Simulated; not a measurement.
in.yaml

```yaml
crystal:
  periodic: [false, false, false]
  atoms:
    - {symbol: Al, position_ang: [0.000000, 0.000000, 0.000000]}
    - {symbol: N, position_ang: [0.000000, 0.000000, 1.789283]}
basis:
  gaussian: {orbitals: cc-pVTZ, point_charges: [{charge: 0.50, position_ang: [3.973, 0.086, 0.273]}]}
total_charge: 1
magnetization: {spin_polarized: false, initial_magnetization: 1}
correlation: {active_space: {ras: {orbitals: [3, 1, 54], electrons: 7, max_holes: 2, max_particles: 2}, fixed_orbitals: true}}
```

```sh
$ dft run in.yaml --threads 1 --pin off --events-out ev --progress --plain --max-ram 2393MiB
```

Output:

```
398 factors; integrals over basis functions are off by at most 1.2e-3 eV
mean field evaluation 1: about -8039.0746 eV, gradient 6.1e1 eV
mean field evaluation 2: about -8039.1394 eV, gradient 6.1e1 eV
mean field evaluation 4: about -8050.4360 eV, gradient 7.5e0 eV
mean field evaluation 8: about -8050.8193 eV, gradient 6.8e-1 eV
mean field evaluation 16: about -8050.8308 eV, gradient 2.7e-6 eV
mean field evaluation 32: about -8050.8245 eV, gradient 4.9e-1 eV
mean field evaluation 64: about -8050.7370 eV, gradient 1.7e-1 eV
mean field evaluation 96: about -8050.8666 eV, gradient 2.7e-6 eV
mean field evaluation 128: about -8038.4700 eV, gradient 1.3e1 eV
mean field evaluation 160: about -8050.3095 eV, gradient 1.2e1 eV
mean field evaluation 192: about -8050.8618 eV, gradient 4.0e-1 eV
mean field evaluation 224: about -8050.5411 eV, gradient 5.5e0 eV
mean field evaluation 256: about -8050.7618 eV, gradient 4.3e-6 eV
mean field evaluation 288: about -8050.8195 eV, gradient 8.8e-1 eV
mean field -8050.86661953 eV, -295.8638911943 hartree, gradient 2.7e-6 eV, S^2 0.750000; 23 other end points of the search recorded, 0 dependent functions left out
reference -8050.86661953 eV, -295.8638911943 hartree; 10, 9 occupied and 54, 55 virtual orbitals, 398 factors
state -8056.93738712 eV, -296.0869877885 hartree
Total energy: -8056.93738712 eV, -296.0869877885 hartree
```

Ran on 1 thread of Arm Neoverse V2, shared host: 4.6 s wall, 0.18 GiB peak host memory.
